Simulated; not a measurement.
In the unnamed program at the r²SCAN+D4 level (PAW), LuBrO in the tetragonal phase (P4/nmm; Lu on 2c, Br on 2c, O on 2b) relaxes to a = 3.748 Å, c = 8.436 Å. O has 4 nearest neighbours from 2.18 Å (tetrahedral). Its formation energy from the elements is -3.16 eV/atom, with no fitted shifts.

It is gapped at this level: 4.84 eV (direct). The valence maximum lies at Γ and the conduction minimum at Γ. Gap from r²SCAN+D4 with spin–orbit coupling: 4.72 eV. Electrons at the band edge weigh 0.39, 0.39, 3.4 mₑ (principal values). The hole mass is 0.38, 2.4, 2.4 mₑ (principal values).

The bulk modulus is 22.3 GPa.

Measured, for comparison: V (Å³/atom) 19.73 [room temperature; 293 K; as given in COD 2214421: Acta Crystallographica Section E 63, i156 (2007)] against 19.75. The calculation is for a static lattice.

A phase with this formula and space group has been measured at room temperature (as given in COD 2214421: Acta Crystallographica Section E 63, i156 (2007)). The r²SCAN+D4 relaxation kept the symmetry of its start; whether a distortion lowers the energy is not shown. The references are the lowest solids computed at this level, not always the standard phases (solids in place of the gases). Spin–orbit coupling is left out wherever it is not named.

Potentials: the later of the program's two PAW sets.
